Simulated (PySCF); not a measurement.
Problem. Give a GFN2-xTB geometry of InChI=1S/C4H7FS/c5-4-2-1-3-6-4/h4H,1-3H2/t4-/m0/s1.

Solution. 
```xyz
13
C4H7FS angstrom
F      1.644   -0.517    1.516
C      1.295   -0.618    0.191
C      0.717    0.701   -0.294
C     -0.724    0.723    0.206
C     -1.337   -0.602   -0.215
S     -0.019   -1.862   -0.020
H      2.192   -0.948   -0.339
H      0.747    0.724   -1.384
H      1.304    1.530    0.102
H     -1.283    1.562   -0.209
H     -0.725    0.804    1.294
H     -1.630   -0.599   -1.265
H     -2.185   -0.897    0.399
```

Orientation and origin are arbitrary. Atoms count from 1 in this order. The 5-membered ring C2–C3–C4–C5–S6 has internal angles of 93.5° to 106.4°; it is puckered, 0.20 Å rms from its mean plane, widest ring torsion 50°. Of the pairs four or more bonds apart, F1···H11 is among the closest relative to their van der Waals radii: 2.72 Å, 102 % of the sum of Bondi's values. S6 (sulfide sulfur) is bent (angle 93.5°).

Bonds between heavy atoms (Å): F1–C2 1.374, C2–C3 1.519, C3–C4 1.525, C4–C5 1.520, C5–S6 1.834, C2–S6 1.822.

Computed geometry: GFN2-xTB, gas phase.

Point group: C1 (no symmetry element, even within 0.4 Å). GFN2-xTB frequencies: not computed here. The numbers are those of one conformer (F1–C2–C3–C4 -79°, C2–C3–C4–C5 -50°, C3–C4–C5–S6 37°, C4–C5–S6–C2 -12°).

Time and hardware: the PBE0/pcSseg-1 NMR shielding run behind this (13 atoms in its input) took 10 s of wall time on one thread of AMD EPYC 9R14, with a peak memory of 0.7 GiB. The host was shared with other jobs, which can slow a run.
